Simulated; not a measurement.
Input file for the program: R-RI-MP2/aug-cc-pV(T+d)Z on CH2F2 (SMILES FCF) with ghost functions, monomers drawn apart or pushed together. Files ending in .json are basis or fitting sets from the Basis Set Exchange.

Input:
```yaml
crystal:
  periodic: [false, false, false]
  atoms:
    - {symbol: F, position_ang: [0.39441710, 0.58771975, 3.78547637]}
    - {symbol: C, position_ang: [-0.03312379, -0.53218891, 4.43694013]}
    - {symbol: F, position_ang: [-1.38941069, -0.59172470, 4.34472739]}
    - {symbol: H, position_ang: [0.24478215, -0.44825783, 5.48861411]}
    - {symbol: H, position_ang: [0.39122899, -1.40588753, 3.94099592]}
basis:
  gaussian:
    orbitals: aug-cc-pV_T+d_Z.json
    fitting: {mean_field: def2-universal-JKFIT, correlation: aug-cc-pVTZ-RIFIT.json}
    ghost_atoms:
      - {symbol: Si, position_ang: [-0.08844837, 0.05609210, 0.07425440]}
      - {symbol: H, position_ang: [0.20433039, -1.17421800, 0.84566938]}
      - {symbol: H, position_ang: [-1.31282739, 0.69460376, 0.60054249]}
      - {symbol: H, position_ang: [-0.29472636, -0.31395754, -1.34560938]}
      - {symbol: H, position_ang: [1.05693863, 0.98628997, 0.17453923]}
magnetization: {spin_polarized: false}
correlation: {method: mp2, electrons: outside_noble_gas}
scf: {lower_state_search: off}
```

It printed:

```
Functional definition: HF
[...]
these checks for a lower state are left out or cut short: stability, starts, cluster_reference, orbital_swaps, neighbouring_geometries, increment
integrals: 0.39 GiB planned
465 factors; integrals over basis functions are off by at most 1.1e0 eV
mean field: 0.63 GiB planned
mean field evaluation 1: about -6474.7407 eV, gradient 2.9e1 eV
mean field evaluation 2: about -6475.8730 eV, gradient 1.7e1 eV
mean field evaluation 4: about -6476.2704 eV, gradient 4.2e-1 eV
mean field -6476.27144987 eV, -237.9985860084 hartree, gradient 6.0e-7 eV, S^2 0.000000; 0 other end points of the search recorded, 0 dependent functions left out
3 core orbitals not correlated
741 factors; their error is unknown
reference -6476.27144987 eV, -237.9985860084 hartree; 10, 10 occupied and 318, 318 virtual orbitals, 741 factors
second order -18.77707900 eV of doubles, -0.00000000 eV of singles
Total energy: -6495.04852887 eV, -238.6886309340 hartree
Checks for a lower state left out: stability, starts, cluster_reference, orbital_swaps, neighbouring_geometries, increment
```

Self-consistency was reached.

Cost: about 3 core-seconds (a rough figure).
